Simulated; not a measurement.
Harmonic frequencies (cm⁻¹) at PBE0-D4/def2-TZVP from the program: 178, 279, 284, 310, 478, 659, 839, 970, 977, 1036, 1108, 1151, 1182, 1186, 1242, 1316, 1366, 1529, 3178, 3180, 3188.

Q: Which molecule is it?
A. `F/C=C/C(F)F`
B. `F[C@H]1[C@H](F)[C@H]1F`
C. `CC(F)=C(F)F`
D. `C=C(F)CF`

A: B.

Wall-clock times of runs on species here: PBE0-D4/def2-TZVP vibrational analysis (4 runs), 81 s to 2.2 min each. They ran on 2 to 4 threads of Arm Neoverse V1 or Arm Neoverse V2 (where recorded). Some shared hosts; development build.
